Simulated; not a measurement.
Consider the substitution at a C–C bond: `N#CCCC#N` + `OCF` → `N#CCOCF` + acetonitrile.

Isolated molecules relaxed with PBE0-D4/def2-TZVP; ΔE leaves out vibrations. CCSD(T)/CBS adds triple-zeta CCSD(T) − MP2 to the extrapolated MP2 energy (def2 sets, frozen cores). This one scheme is used for every species. DFT in def2-TZVPP. One conformer a species, not always the lowest.

```tsv
level	ΔE (eV)
B2PLYP	0.44
HF/def2-TZVPP	0.40
SCS-MP2/def2-TZVPP	0.49
CCSD/CBS(def2)	0.50
```

Question: What does CCSD(T)/CBS give? (Estimate.)

Answer: the program gave: +0.50 eV. The listed levels differ from it by -0.06, -0.10, -0.01, 0.00 eV.

Largest T1 diagnostic among the species: 0.013.

In def2-TZVPP, CCSD(T) changes the Hartree–Fock value by +0.06 eV (the triples alone add −0.00 eV) and MP2 changes it by +0.13 eV.

CCSD(T)/CBS has its own doubt, a few kJ/mol and more with outer-core shells, so smaller differences from it don't rank the levels.

Wall times of runs on species here: CCSD(T)/def2-TZVPP single point (4 runs), 3.1 s to 2.5 min each. They ran on 2 to 4 threads of Arm Neoverse V2 or Intel Xeon Platinum 8488C (where recorded). Some shared hosts; development build.
